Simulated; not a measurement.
Input:

Input:
```yaml
crystal:
  periodic: [false, false, false]
  atoms:
    - {symbol: N, position_ang: [-0.00181269, 0.00359022, 1.22722463]}
    - {symbol: C, position_ang: [0.00162323, 1.08102868, 0.39732440]}
    - {symbol: C, position_ang: [-0.00280630, -1.07868549, 0.40363605]}
    - {symbol: C, position_ang: [0.00285416, 0.70543113, -0.95100856]}
    - {symbol: C, position_ang: [-0.00005088, -0.71098333, -0.94686916]}
    - {symbol: H, position_ang: [0.00308933, 2.08907821, 0.79989107]}
    - {symbol: H, position_ang: [-0.00547032, -2.08436240, 0.81208774]}
    - {symbol: H, position_ang: [0.00547332, 1.35944646, -1.81451217]}
    - {symbol: H, position_ang: [-0.00012480, -1.37003976, -1.80653539]}
basis:
  gaussian:
    orbitals: def2-TZVPD
hamiltonian:
  xc: {name: B97M-V}
total_charge: -1
output: {forces: true}
```

Q: Predict the final energy.

A: -209.65983 Eh (B97M-V/def2-TZVPD). The basis has 221 functions.
